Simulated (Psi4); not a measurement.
**C3H8S (2-propanethiol) at PBE/cc-pVDZ**

What is the vertical ionisation energy of C3H8S (2-propanethiol) at PBE/cc-pVDZ? 

Program for the calculation: Psi4 1.11.

2 further runs of the same task are left out: 2 set aside as unsound or not needed.

### Step 1. Starting point

C3H8S has 12 atoms, charge 0, and is taken as a singlet. As SMILES, `CC(C)S`. The coordinates come from a PBE0-D4/def2-TZVP relaxation. This is one conformer, not always the lowest.

Bond lengths: C1–C2 1.518 Å, C2–C3 1.518 Å, C2–S4 1.822 Å, C1–H5 1.090 Å, C1–H6 1.094 Å, C1–H7 1.094 Å, C2–H8 1.095 Å, C3–H9 1.095 Å, C3–H10 1.094 Å, C3–H11 1.090 Å, S4–H12 1.344 Å. Some angles: C1–C2–C3 112.3°, C1–C2–S4 111.9°, C3–C2–S4 111.9°, C1–C2–H8 109.0°, C3–C2–H8 109.0°, S4–C2–H8 102.2°, C2–C1–H5 111.4°, C2–C1–H6 110.6°, C2–C1–H7 110.4°, C2–C3–H9 110.4°.

### Step 2. Energy and forces at PBE/cc-pVDZ

Input file calc.dat:

```
memory 1.6 GB

molecule molecule1 {
  0 1
  C     -0.718200     0.903300    -0.645500
  C      0.229200    -0.261600    -0.424100
  C      0.999400    -0.139100     0.877800
  S     -0.623700    -1.866000    -0.560300
  H     -1.246200     0.810700    -1.595000
  H     -1.464100     0.948900     0.153100
  H     -0.167900     1.849300    -0.642300
  H      0.939900    -0.306500    -1.256300
  H      1.569200     0.795200     0.898300
  H      0.314200    -0.130300     1.730200
  H      1.691000    -0.971700     1.009800
  H     -1.445700    -1.687500     0.488200
  symmetry c1
}

set {
  basis cc-pVDZ
  reference rks
  puream true
  e_convergence 1e-09
  d_convergence 1e-08
  scf_type pk
  dft_radial_points 99
  dft_spherical_points 590
}

energy_value, wavefunction = gradient('pbe', return_wfn=True)
oeprop(wavefunction, 'QUADRUPOLE', 'MAYER_INDICES', 'LOWDIN_CHARGES')
```

Started as:

```console
$ psi4 -n 1 calc.dat calc.out
```

calc.out:

```text
[...]
  Running in c1 symmetry.
[...]
  Nuclear repulsion =  170.634559775542073
[...]
  Multiplicity = 1
[...]
  Nalpha       = 21
  Nbeta        = 21
[...]
    Number of basis functions: 100
[...]
   @RKS iter   1:  -516.45351435243754    1.10537e-01   9.70652e-03 ADIIS/DIIS
[...]
   @RKS iter  12:  -516.98112035166685   -2.16005e-12   4.19588e-09 DIIS
[...]
  @RKS Final Energy:  -516.98112035166685
   => Energetics <=
    Nuclear Repulsion Energy =            170.6345597755420727
    One-Electron Energy =               -1047.6190802104104023
    Two-Electron Energy =                 404.6223260448330166
    DFT Exchange-Correlation Energy =     -44.6189259616315681
    Empirical Dispersion Energy =           0.0000000000000000
    VV10 Nonlocal Energy =                  0.0000000000000000
    Total Energy =                       -516.9811203516668456
[...]
  -Total Gradient:
     Atom            X                  Y                   Z
    ------   -----------------  -----------------  -----------------
       1       -0.002817907719     0.002679989538     0.000240613307
       2        0.001445477598    -0.004463033287    -0.004582690972
       3        0.001008414917     0.000237956440     0.003681205743
       4       -0.002026256126     0.013890549190     0.011786916578
       5        0.005478360261     0.000570068292     0.009420581659
       6        0.007564731963    -0.000884613947    -0.007892027406
       7       -0.005024008343    -0.009620443850    -0.000006738924
       8       -0.007000295660     0.000762026510     0.008405737733
       9       -0.005734270216    -0.009104452343    -0.000668401898
      10        0.006552049657    -0.000259439325    -0.008807548756
      11       -0.007029395226     0.008157737100    -0.001684931157
      12        0.007583467549    -0.001966988794    -0.009893574312
[...]
 Multipole Moments:
 ------------------------------------------------------------------------------------
     Multipole            Electronic (a.u.)      Nuclear  (a.u.)        Total (a.u.)
 ------------------------------------------------------------------------------------
 L = 1.  Multiply by 2.5417464519 to convert [e a0] to [Debye]
 Dipole X            :         -1.4072666            1.5106095            0.1033429
 Dipole Y            :         -5.7968234            6.3549007            0.5580774
 Dipole Z            :         -2.3794058            2.6446530            0.2652472
 Magnitude           :                                                    0.6264872
 L = 2.  Multiply by 1.3450342976 to convert [e a0^2] to [Debye ang]
 Quadrupole XX       :       -119.9766440           95.2892348          -24.6874092
 Quadrupole XY       :        -29.9204517           30.4075729            0.4871212
[...]
```

Run time: 40 s. Hardware: 1 thread of Intel Xeon 6975P-C (Granite Rapids), shared host; peak memory 0.89 GiB.

### Step 3. The doublet cation

Input file c3h8s.in:

```
memory 1600 mb

molecule molecule1 {
  1 2
  C     -1.35720130     1.70698961    -1.21981821
  C      0.43312523    -0.49435235    -0.80143285
  C      1.88859229    -0.26286090     1.65880159
  S     -1.17862218    -3.52622895    -1.05881355
  H     -2.35497670     1.53200097    -3.01411317
  H     -2.76674802     1.79316112     0.28931707
  H     -0.31728502     3.49467052    -1.21377109
  H      1.77615358    -0.57920106    -2.37406293
  H      2.96535823     1.50271021     1.69754098
  H      0.59375195    -0.24623131     3.26960414
  H      3.19552688    -1.83624688     1.90824544
  H     -2.73197706    -3.18891284     0.92256429
  units au
  symmetry c1
}

set basis cc-pVDZ
set reference uks
set puream true
set e_convergence 1e-09
set d_convergence 1e-08
set scf_type pk
set dft_radial_points 99
set dft_spherical_points 590
set maxiter 200

result, w = gradient('pbe', return_wfn=True)
oeprop(w, 'QUADRUPOLE', 'LOWDIN_CHARGES', 'MULLIKEN_CHARGES')
print_variables()
```

Started as:

```console
$ psi4 -i c3h8s.in -o c3h8s.out -n 1
```

c3h8s.out, cut to the lines that bear on the results:

```text
[...]
  Running in c1 symmetry.
[...]
  Nuclear repulsion =  170.634559838157713
[...]
  Multiplicity = 2
[...]
  Nalpha       = 21
  Nbeta        = 20
[...]
    Number of basis functions: 100
[...]
   @UKS iter   1:  -516.14821949875704    4.15832e-01   9.48714e-03 ADIIS/DIIS
[...]
   @UKS iter  14:  -516.65459039823804   -6.82121e-13   2.66267e-09 DIIS
[...]
   @S^2 Observed:                7.525930989E-01
[...]
  @UKS Final Energy:  -516.65459039823804
   => Energetics <=
    Nuclear Repulsion Energy =            170.6345598381577133
    One-Electron Energy =               -1037.1910146018544765
    Two-Electron Energy =                 394.2099789938171739
    DFT Exchange-Correlation Energy =     -44.3081146283584388
    Empirical Dispersion Energy =           0.0000000000000000
    VV10 Nonlocal Energy =                  0.0000000000000000
    Total Energy =                       -516.6545903982380423
[...]
  -Total Gradient:
     Atom            X                  Y                   Z
    ------   -----------------  -----------------  -----------------
       1        0.017246502159     0.006428985013     0.000442663472
       2       -0.012676673123    -0.007147589126     0.009501310212
       3        0.004396663374     0.014107522627    -0.010904720238
       4       -0.010647945231    -0.000724443196     0.011509265839
       5        0.004973715002    -0.001683908864     0.010054281963
       6        0.007225310812    -0.002919490235    -0.007890639619
       7       -0.009738544381    -0.005721848699    -0.000279586804
       8       -0.006079927975     0.003417409399     0.009183117410
       9       -0.003651182460    -0.009329174886     0.005084132812
      10        0.005379849553    -0.001790144492    -0.009545619804
      11       -0.008855969742     0.006706494569    -0.002223663439
      12        0.012428482452    -0.001345095685    -0.014931733459
[...]
```

Run time: 52 s. Hardware: 1 thread of Intel Xeon 6975P-C (Granite Rapids), shared host; peak memory 0.89 GiB.

### Step 4. Summary of results

Level: PBE/cc-pVDZ.

| quantity | value |
| --- | --- |
| singlet C3H8S: total energy | -516.98112 Eh |
| singlet C3H8S: dipole moment | 1.59 D |
| singlet C3H8S: HOMO energy | -5.30 eV |
| singlet C3H8S: LUMO energy | 0.04 eV |
| singlet C3H8S: HOMO–LUMO gap | 5.34 eV |
| singlet C3H8S: largest force on an atom | 0.943 eV/Å |
| doublet cation: total energy | -516.65459 Eh |
| doublet cation: HOMO energy (highest over α and β) | -13.63 eV |
| doublet cation: LUMO energy (lowest over α and β) | -12.32 eV |
| doublet cation: ⟨S²⟩ | 0.753 |
| doublet cation: largest force on an atom | 1.001 eV/Å |
| vertical ionisation energy (to the doublet cation) | 8.885 eV |

**Reading.** The vertical ionisation energy comes to 8.89 eV (205 kcal/mol). The largest force (singlet C3H8S) is 0.94 eV/Å: the shape isn't a stationary point for this species at this level. The negative HOMO energy of the first species, 5.30 eV, lies 3.59 eV below that difference. Mulliken charges (doublet cation) run from -0.35 on C2 to +0.48 on S4.
